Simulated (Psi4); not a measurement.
# PBE0/6-31G(d) (spherical functions) run of C2HCl3 (SMILES ClC=C(Cl)Cl), part 2 of 2

Psi4 1.11. Earlier steps stand in the parts before.

## (3) The doublet cation, same level

input.in

```
memory 2.2 GB

molecule {
  1 2
  Cl    -0.16261093    -3.49695709     2.02516280
  C      0.50476475    -0.46918120     1.17406794
  C     -0.31851334     0.60261476    -0.94280326
  Cl    -2.16029711    -0.88567684    -3.11904966
  Cl     0.46534506     3.67064182    -1.62010000
  H      1.67131158     0.57857745     2.48272218
  units bohr
  symmetry c1
  no_reorient
  no_com
}

set globals {
  basis                6-31G*
  reference            uks
  puream               true
  e_convergence        1e-09
  d_convergence        1e-08
  scf_type             pk
  dft_radial_points    99
  dft_spherical_points 590
  maxiter              100
}

E, wfn = gradient("pbe0", return_wfn=True)
```

Run with:

```sh
$ psi4 input.in input.out -n 1
```

input.out:

```text
Psi4 1.11 release

gradient() will perform analytic gradient computation.

   => Loading Basis Set <=

    Name: 6-31G*
    Role: ORBITAL
    Keyword: BASIS

         ---------------------------------------------------------
                                   SCF
                              UKS Reference
                        1 Threads,   2098 MiB Core
         ---------------------------------------------------------

  ==> Geometry <==

    Molecular point group: c1
    Full point group: C1

    Geometry (in Bohr), charge = 1, multiplicity = 2:

       Center              X                  Y                   Z               Mass
    ------------   -----------------  -----------------  -----------------  -----------------
         CL          -0.162610930000    -3.496957090000     2.025162800000    34.968852682000
         C            0.504764750000    -0.469181200000     1.174067940000    12.000000000000
         C           -0.318513340000     0.602614760000    -0.942803260000    12.000000000000
         CL          -2.160297110000    -0.885676840000    -3.119049660000    34.968852682000
         CL           0.465345060000     3.670641820000    -1.620100000000    34.968852682000
         H            1.671311580000     0.578577450000     2.482722180000     1.007825032230

  Running in c1 symmetry.

  Rotational constants: A =      0.11046  B =      0.05118  C =      0.03498 [cm^-1]
  Rotational constants: A =   3311.44976  B =   1534.45581  C =   1048.57044 [MHz]
  Nuclear repulsion =  319.881880899650184

  Charge       = 1
  Multiplicity = 2
  Electrons    = 63
  Nalpha       = 32
  Nbeta        = 31

  ==> Algorithm <==

  SCF Algorithm Type is PK.
  DIIS enabled.
  MOM disabled.
  Fractional occupation disabled.
  Guess Type is SAD.
  Energy threshold   = 1.00e-09
  Density threshold  = 1.00e-08
  Integral threshold = 1.00e-12

  ==> Primary Basis <==

  Basis Set: 6-31G*
    Blend: 6-31G*
    Number of shells: 38
    Number of basis functions: 84
    Number of Cartesian functions: 89
    Spherical Harmonics?: true
    Max angular momentum: 2

  ==> DFT Potential <==

   => LibXC <=

    Version 7.1.2

   => Composite Functional: PBE0 <=

    PBE0 Hyb-GGA Exchange-Correlation Functional

    Deriv               =              1
    GGA                 =           TRUE
    Meta                =          FALSE

    Exchange Hybrid     =           TRUE
    MP2 Hybrid          =          FALSE

   => Exchange Functionals <=

    0.7500   Perdew, Burke & Ernzerhof

   => Exact (HF) Exchange <=

    0.2500               HF

   => Correlation Functionals <=

    1.0000   Perdew, Burke & Ernzerhof

   => LibXC Density Thresholds  <==

    XC_HYB_GGA_XC_PBEH:  1.00E-15

   => Molecular Quadrature <=

    Radial Scheme          =       TREUTLER
    Pruning Scheme         =           NONE
    Nuclear Scheme         =       TREUTLER

    Blocking Scheme        =         OCTREE
    BS radius alpha        =              1
    Pruning alpha          =              1
    Radial Points          =             99
    Spherical Points       =            590
    Total Points           =         319871
    Total Blocks           =           2405
    Max Points             =            256
    Max Functions          =             78
    Weights Tolerance      =       1.00E-15

  ==> Integral Setup <==

  Using in-core PK algorithm.
   Calculation information:
      Number of atoms:                   6
      Number of AO shells:              38
      Number of primitives:            115
      Number of atomic orbitals:        89
      Number of basis functions:        84

      Integral cutoff                 1.00e-12
      Number of threads:                 1

  Performing in-core PK
  Using 12748470 doubles for integral storage.
  We computed 231700 shell quartets total.
  Whereas there are 274911 unique shell quartets.

  ==> DiskJK: Disk-Based J/K Matrices <==

    J tasked:                  Yes
    K tasked:                  Yes
    wK tasked:                  No
    Memory [MiB]:              957
    Schwarz Cutoff:          1E-12

  Cached 100.0% of DFT collocation blocks in 0.601 [GiB].

  Minimum eigenvalue in the overlap matrix is 4.6849660650E-03.
  Reciprocal condition number of the overlap matrix is 1.0328099787E-03.
    Using symmetric orthogonalization.

  ==> Pre-Iterations <==

  SCF Guess: Superposition of Atomic Densities via on-the-fly atomic UHF (no occupation information).

   -------------------------
    Irrep   Nso     Nmo
   -------------------------
     A         84      84
   -------------------------
    Total      84      84
   -------------------------

  ==> Iterations <==

                        Total Energy        Delta E     RMS |[F,P]|

   @UKS iter SAD: -1456.85775605386993   -1.45686e+03   0.00000e+00
   @UKS iter   1: -1456.39807032132762    4.59686e-01   2.87398e-03 ADIIS/DIIS
   @UKS iter   2: -1456.37831726329159    1.97531e-02   3.63218e-03 ADIIS/DIIS
   @UKS iter   3: -1456.42716213563108   -4.88449e-02   7.33735e-04 ADIIS/DIIS
   @UKS iter   4: -1456.42906452680950   -1.90239e-03   3.10946e-04 ADIIS/DIIS
   @UKS iter   5: -1456.42939274443620   -3.28218e-04   9.01944e-05 DIIS
   @UKS iter   6: -1456.42943102027925   -3.82758e-05   2.36773e-05 DIIS
   @UKS iter   7: -1456.42943502484218   -4.00456e-06   1.28488e-05 DIIS
   @UKS iter   8: -1456.42943620109054   -1.17625e-06   5.49029e-06 DIIS
   @UKS iter   9: -1456.42943646070694   -2.59616e-07   1.55462e-06 DIIS
   @UKS iter  10: -1456.42943647912216   -1.84152e-08   5.91941e-07 DIIS
   @UKS iter  11: -1456.42943648108940   -1.96724e-09   2.43468e-07 DIIS
   @UKS iter  12: -1456.42943648153096   -4.41560e-10   9.05659e-08 DIIS
   @UKS iter  13: -1456.42943648161440   -8.34461e-11   3.69271e-08 DIIS
   @UKS iter  14: -1456.42943648162577   -1.13687e-11   9.24857e-09 DIIS
  Energy and wave function converged.

  ==> Post-Iterations <==

   Electrons on quadrature grid:
      Nalpha   =   31.9999999846 ; deviation = -1.537e-08
      Nbeta    =   30.9999999882 ; deviation = -1.176e-08
      Ntotal   =   62.9999999729 ; deviation = -2.713e-08

   @Spin Contamination Metric:   2.007699559E-03
   @S^2 Expected:                7.500000000E-01
   @S^2 Observed:                7.520076996E-01
   @S   Expected:                5.000000000E-01
   @S   Observed:                5.000000000E-01

    Orbital Energies [Eh]
    ---------------------

    Alpha Occupied:

       1A   -101.971314     2A   -101.965813     3A   -101.963315
       4A    -10.629255     5A    -10.581786     6A     -9.799846
       7A     -9.794713     8A     -9.792443     9A     -7.534586
      10A     -7.530088    11A     -7.529730    12A     -7.527883
      13A     -7.523057    14A     -7.522845    15A     -7.520439
      16A     -7.518149    17A     -7.515944    18A     -1.220375
      19A     -1.151031    20A     -1.107781    21A     -1.017243
      22A     -0.833480    23A     -0.768295    24A     -0.747935
      25A     -0.700278    26A     -0.675198    27A     -0.618000
      28A     -0.589428    29A     -0.580918    30A     -0.573272
      31A     -0.552689    32A     -0.517905

    Alpha Virtual:

      33A     -0.275458    34A     -0.222028    35A     -0.209768
      36A     -0.138762    37A     -0.024253    38A      0.043704
      39A      0.096077    40A      0.142407    41A      0.205143
      42A      0.207476    43A      0.213631    44A      0.228338
      45A      0.234176    46A      0.244476    47A      0.248559
      48A      0.264208    49A      0.292548    50A      0.306387
      51A      0.329613    52A      0.352360    53A      0.378514
      54A      0.453318    55A      0.533468    56A      0.539896
      57A      0.581541    58A      0.591319    59A      0.606886
      60A      0.615958    61A      0.628269    62A      0.629535
      63A      0.635788    64A      0.653569    65A      0.669829
      66A      0.715470    67A      0.765867    68A      0.816383
      69A      0.835340    70A      0.857455    71A      0.912727
      72A      0.937506    73A      1.063190    74A      1.163012
      75A      1.191869    76A      1.349725    77A      1.630996
      78A      1.685284    79A      1.734666    80A      1.803908
      81A      2.042314    82A      2.053130    83A      2.378770
      84A      2.430735

    Beta Occupied:

       1A   -101.969544     2A   -101.964511     3A   -101.962255
       4A    -10.625782     5A    -10.575801     6A     -9.798164
       7A     -9.793478     8A     -9.791439     9A     -7.533816
      10A     -7.529497    11A     -7.527423    12A     -7.523676
      13A     -7.521862    14A     -7.518624    15A     -7.517434
      16A     -7.516806    17A     -7.515365    18A     -1.209457
      19A     -1.142140    20A     -1.101054    21A     -0.998305
      22A     -0.824681    23A     -0.762921    24A     -0.741996
      25A     -0.671647    26A     -0.666514    27A     -0.589319
      28A     -0.586233    29A     -0.569402    30A     -0.559072
      31A     -0.549721

    Beta Virtual:

      32A     -0.422197    33A     -0.236068    34A     -0.214779
      35A     -0.203999    36A     -0.132103    37A     -0.020777
      38A      0.049500    39A      0.098861    40A      0.145508
      41A      0.208155    42A      0.217305    43A      0.218285
      44A      0.230741    45A      0.237759    46A      0.247486
      47A      0.257910    48A      0.266397    49A      0.301469
      50A      0.308357    51A      0.350657    52A      0.356642
      53A      0.400972    54A      0.459118    55A      0.543571
      56A      0.549855    57A      0.592859    58A      0.605935
      59A      0.612993    60A      0.630817    61A      0.637960
      62A      0.638045    63A      0.647414    64A      0.663812
      65A      0.675127    66A      0.718592    67A      0.777142
      68A      0.824052    69A      0.841004    70A      0.862685
      71A      0.917690    72A      0.944433    73A      1.066371
      74A      1.165365    75A      1.215170    76A      1.372609
      77A      1.650220    78A      1.706105    79A      1.737750
      80A      1.815157    81A      2.063166    82A      2.076401
      83A      2.381981    84A      2.437356

    Final Occupation by Irrep:
              A
    DOCC [    31 ]
    SOCC [     1 ]
    NA   [    32 ]
    NB   [    31 ]

  @UKS Final Energy: -1456.42943648162577

   => Energetics <=

    Nuclear Repulsion Energy =            319.8818808996501843
    One-Electron Energy =               -2630.7457254101109356
    Two-Electron Energy =                 926.2792779306410011
    DFT Exchange-Correlation Energy =     -71.8448699018060495
    Empirical Dispersion Energy =           0.0000000000000000
    VV10 Nonlocal Energy =                  0.0000000000000000
    Total Energy =                      -1456.4294364816257712

  UHF NO Occupations:
  HONO-2 :   30  A 1.9997866
  HONO-1 :   31  A 1.9996516
  HONO-0 :   32  A 1.0000000
  LUNO+0 :   33  A 0.0003484
  LUNO+1 :   34  A 0.0002134
  LUNO+2 :   35  A 0.0001794
  LUNO+3 :   36  A 0.0000670

Computation Completed

Properties will be evaluated at   0.000000,   0.000000,   0.000000 [a0]

Properties computed using the SCF density matrix

 Multipole Moments:

 ------------------------------------------------------------------------------------
     Multipole            Electronic (a.u.)      Nuclear  (a.u.)        Total (a.u.)
 ------------------------------------------------------------------------------------

 L = 1.  Multiply by 2.5417464519 to convert [e a0] to [Debye]
 Dipole X            :         28.6930572          -28.7897506           -0.0966934
 Dipole Y            :         10.6405279          -10.7246871           -0.0841591
 Dipole Z            :         42.1572158          -42.2674664           -0.1102505
 Magnitude           :                                                    0.1690785

 ------------------------------------------------------------------------------------

	total time  =         11 seconds =       0.18 minutes

         ------------------------------------------------------------
                                   SCF GRAD
         ------------------------------------------------------------

  ==> Geometry <==

    Molecular point group: c1
    Full point group: C1

    Geometry (in Bohr), charge = 1, multiplicity = 2:

       Center              X                  Y                   Z               Mass
    ------------   -----------------  -----------------  -----------------  -----------------
         CL          -0.162610930000    -3.496957090000     2.025162800000    34.968852682000
         C            0.504764750000    -0.469181200000     1.174067940000    12.000000000000
         C           -0.318513340000     0.602614760000    -0.942803260000    12.000000000000
         CL          -2.160297110000    -0.885676840000    -3.119049660000    34.968852682000
         CL           0.465345060000     3.670641820000    -1.620100000000    34.968852682000
         H            1.671311580000     0.578577450000     2.482722180000     1.007825032230

  Nuclear repulsion =  319.881880899650184

  ==> Basis Set <==

  Basis Set: 6-31G*
    Blend: 6-31G*
    Number of shells: 38
    Number of basis functions: 84
    Number of Cartesian functions: 89
    Spherical Harmonics?: true
    Max angular momentum: 2

  ==> DirectJKGrad: Integral-Direct SCF Gradients <==

    Gradient:                    1
    J tasked:                  Yes
    K tasked:                  Yes
    wK tasked:                  No
    Integrals threads:           1
    Schwarz Cutoff:          1E-12

  ==> DFT Potential <==

   => LibXC <=

    Version 7.1.2

   => Composite Functional: PBE0 <=

    PBE0 Hyb-GGA Exchange-Correlation Functional

    Deriv               =              1
    GGA                 =           TRUE
    Meta                =          FALSE

    Exchange Hybrid     =           TRUE
    MP2 Hybrid          =          FALSE

   => Exchange Functionals <=

    0.7500   Perdew, Burke & Ernzerhof

   => Exact (HF) Exchange <=

    0.2500               HF

   => Correlation Functionals <=

    1.0000   Perdew, Burke & Ernzerhof

   => LibXC Density Thresholds  <==

    XC_HYB_GGA_XC_PBEH:  1.00E-15

   => Molecular Quadrature <=

    Radial Scheme          =       TREUTLER
    Pruning Scheme         =           NONE
    Nuclear Scheme         =       TREUTLER

    Blocking Scheme        =         OCTREE
    BS radius alpha        =              1
    Pruning alpha          =              1
    Radial Points          =             99
    Spherical Points       =            590
    Total Points           =         319871
    Total Blocks           =           2405
    Max Points             =            256
    Max Functions          =             78
    Weights Tolerance      =       1.00E-15

  -Total Gradient:
     Atom            X                  Y                   Z
    ------   -----------------  -----------------  -----------------
       1       -0.005925035239    -0.026296740801     0.007172983422
       2       -0.016568279785     0.056446026760    -0.065575619427
       3        0.033565169960    -0.042951348161     0.085812750654
       4       -0.010520733589    -0.005966593150    -0.014103056426
       5        0.002616448434     0.020641753710    -0.009108699844
       6       -0.003167140492    -0.001877484334    -0.004194737552

	total time  =          4 seconds =       0.07 minutes

    Psi4 run time: 0:00:14.64
```

Run time: 15 s. Hardware: 1 thread of AMD EPYC 9R45 (Zen 5), shared host; peak memory 0.94 GiB.

## (4) Results

The summary covers parts 1 to 2.

At PBE0/6-31G* (spherical functions):

| quantity | value |
| --- | --- |
| singlet C2HCl3: total energy | -1456.77465 Eh |
| singlet C2HCl3: dipole moment | 0.94 D |
| singlet C2HCl3: HOMO energy | -7.29 eV |
| singlet C2HCl3: LUMO energy | -0.56 eV |
| singlet C2HCl3: HOMO–LUMO gap | 6.73 eV |
| singlet C2HCl3: largest force on an atom | 0.330 eV/Å |
| doublet cation: total energy | -1456.42944 Eh |
| doublet cation: HOMO energy (highest over α and β) | -14.09 eV |
| doublet cation: LUMO energy (lowest over α and β) | -11.49 eV |
| doublet cation: ⟨S²⟩ | 0.752 |
| doublet cation: largest force on an atom | 5.228 eV/Å |
| vertical ionisation energy (to the doublet cation) | 9.394 eV |

**Reading.** The vertical ionisation energy comes to 9.39 eV (906 kJ/mol). The largest force (singlet C2HCl3) is 0.33 eV/Å: the shape isn't a stationary point for this species at this level. −ε(HOMO) before ionisation, 7.29 eV, is 2.10 eV below this ionisation energy. Mulliken charges (singlet C2HCl3) run from -0.27 on C2 to +0.25 on H6; they depend strongly on the basis.
